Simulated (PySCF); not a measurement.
Method: PBE-D3(BJ)/def2-TZVP // B3LYP-D3(BJ)/def2-TZVP (PySCF). Gas-phase values, no solvent. One relaxed conformer stands for a flexible species; it need not be the lowest. Excitations are Tamm–Dancoff values on a coarser integration grid. The basis has no diffuse functions, so Rydberg states are missing or too high.

Reference species (SMILES): `C(CC)N` (C–C–C–N torsion -63°, C–C–N–H torsion 62°) (neutral, multiplicity 1).

```yaml
S1–T1 gap (TDA): 0.30 eV
HOMO–LUMO gap: 5.52 eV
```

Changed species: `CN(C)C`.

Task: Predict the effect on the S1–T1 gap (TDA) and HOMO–LUMO gap.

Result: the S1–T1 gap (TDA) drops by 0.11 eV, to 0.19 eV; the HOMO–LUMO gap falls by 0.37 eV, to 5.15 eV.
